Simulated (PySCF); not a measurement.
## Which proton of pyrazole is most acidic?

Parent: pyrazole, `c1cn[nH]c1` (C3H4N2). Optimised structure (Å), atoms numbered from 1:
```
C     0.1697    1.0007    0.0953
C     1.2231    0.0786   -0.1016
N     0.7701   -1.1629   -0.2062
N    -0.5496   -1.0545   -0.0805
C    -0.9696    0.2188    0.1027
H     0.2313    2.0794    0.2153
H     2.2927    0.2736   -0.1710
H    -1.1193   -1.8888   -0.1281
H    -2.0220    0.4681    0.2221
```

Energies: PBE0-D3(BJ)/ma-def2-TZVP (PySCF, density fitting, integration grid level 2) on PBE0-D3(BJ)/ma-def2-SVP structures. The prefix ma- adds one diffuse s and one diffuse p function on all atoms but H. Zero-point and thermal terms (298.15 K, 1 bar) come from unscaled GFN2-xTB harmonic frequencies, with soft modes damped to free rotors in the entropy. These were taken at the GFN2-xTB minima.

| site | product | ΔH(acid) / kJ/mol | ΔG(acid) / kJ/mol | gas share | above best in diethyl ether / kJ/mol |
| --- | --- | --- | --- | --- | --- |
| N4 (pyrrole-type nitrogen) | `c1cn[n-]c1` | 1496 | 1466 | > 99.9 % | 0.0 |
| C5 (aromatic carbon) | `[c-]1ccn[nH]1` | 1619 | 1587 | < 0.1 % | 118.7 |
| C1 (aromatic carbon) | `[c-]1cn[nH]c1` | 1670 | 1636 | < 0.1 % | 157.2 |
| C2 (aromatic carbon) | `[c-]1cc[nH]n1` | 1687 | 1653 | < 0.1 % | 165.8 |

ΔH and ΔG refer to AH → A⁻ + H⁺ in the gas phase. Shares are Boltzmann weights among the listed products; an error of 10 kJ/mol changes a ratio about 56-fold. Sites whose products fell apart, merged with another or lost in a GFN2-xTB screen aren't listed. Values in solvent are IEF-PCM free energies relative to the most favourable product.

Of the listed sites N4 (pyrrole-type nitrogen) is favoured in the gas phase, 121 kJ/mol ahead of C5 in free energy.

In diethyl ether the product from N4 is solvated 181 kJ/mol more strongly than the parent (electrostatics only).

Vertical detachment energies of the anions: `[c-]1cn[nH]c1` 1.72 eV, `[c-]1cc[nH]n1` 1.38 eV.

Measured values (NIST Chemistry WebBook, evaluated or the median of agreeing entries): deprotonation enthalpy (ΔH) 1479 kJ/mol (computed 1496, difference 17); gas-phase acidity (ΔG) 1449 kJ/mol (computed 1466, difference 17). These are compared with the most favourable site that keeps the skeleton.

Run time: the PySCF run behind this (9 atoms in its input) took 2.4 min of wall time on one thread of Arm Neoverse V1, with a peak memory of 0.6 GiB. The host was shared with other jobs.
